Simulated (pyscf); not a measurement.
Structures and frequencies: ωB97X-D3(BJ)/def2-SVP in PySCF.

Estimate the classical barrier height and the reaction energy of H₃C–Si:–CH₃ [singlet] + H• -> [H₂C=Si–CH₃]• + H₂ at ωB97M-D3(BJ)/def2-TZVP. The step runs on the doublet surface, breaks C–H and forms H–H; take the separated reactants as zero.

ΔE‡ = 7.3 kcal/mol, ΔE = -11.4 kcal/mol. Zero-point energy shifts the barrier by -1.3 kcal/mol. It is a hydrogen abstraction, with an imaginary mode of 1468i cm⁻¹. The same reactants have a lower exit, to H₃C–SiH•–CH₃ (no saddle found, reaction energy -68.3 kcal/mol at ωB97M-D3(BJ)/def2-TZVP, against -11.4 kcal/mol here). H₃C–Si:–CH₃ [singlet] lies 7.4 kcal/mol over its isomer H₂C=CH–SiH₃ (electronic energy, ωB97M-D3(BJ)/def2-TZVP). [H₂C=Si–CH₃]• lies 8.8 kcal/mol over its isomer H₂C=CH–SiH₂• (electronic energy, ωB97M-D3(BJ)/def2-TZVP). One saddle was located; it need not be the lowest between these sides. The angle at the transferred H is 170°.
